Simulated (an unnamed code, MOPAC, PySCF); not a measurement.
Dimer: NH3 (SMILES N) (first 4 atoms) with NH3 (SMILES N); geometry from B3LYP-D3(BJ)/def2-TZVP, rigid monomers moved along the line of their centres of mass till H2···N5 is 2.57 Å.
(charge 0, multiplicity 1):
```csv
atom,x (Å),y (Å),z (Å)
N,-0.2029,-0.0362,0.2507
H,0.0198,0.1317,1.2308
H,0.6132,-0.4550,-0.1813
H,-0.3397,0.8660,-0.1911
N,-0.0756,0.0807,3.8015
H,-0.8982,-0.5095,3.7446
H,0.6240,-0.4208,4.3365
H,-0.3287,0.9078,4.3298
```

Counterpoise-corrected where a basis set is named; no monomer relaxation. Rows marked so take none.

Correlated levels freeze the cores. CBS: X⁻³ extrapolation of the correlation energy, Hartree–Fock from the larger set. Rows in 3-21G, 6-31G*, STO-3G carry no dispersion term and start afresh at each structure (6-31G* with six Cartesian d functions). MP2/6-31G* freezes PySCF's default core. The state reached by PM6 isn't checked.

Run with the unnamed code (Gaussian basis) for Hartree–Fock, density functionals and correlated methods; MOPAC for PM6 (differences of heats of formation); PySCF for 3-21G rows, 6-31G* rows, STO-3G rows, the dispersion terms. Each number belongs to the level named beside it.

```
level                              interaction energy (kJ/mol)
---------------------------------  ---------------------------
PM6                                                       -9.4
HF/STO-3G (no counterpoise)                               -9.2
HF/6-31G* (no counterpoise)                              -12.7
HF/aug-cc-pVTZ                                            -7.8
B3LYP/3-21G (no counterpoise)                            -26.6
B3LYP-D3(BJ)/def2-TZVPPD                                 -11.8
MP2/6-31G* (no counterpoise)                        (withheld)
MP2/CBS(aug-cc-pVDZ, aug-cc-pVTZ)                        -11.6
SCS-MP2/aug-cc-pVTZ                                 (withheld)
```

Task: What belongs in the gaps?

Result: 
- MP2/6-31G* (no counterpoise), interaction energy (kJ/mol): -16.6
- SCS-MP2/aug-cc-pVTZ, interaction energy (kJ/mol): -10.3

The unnamed code is a first-principles code.
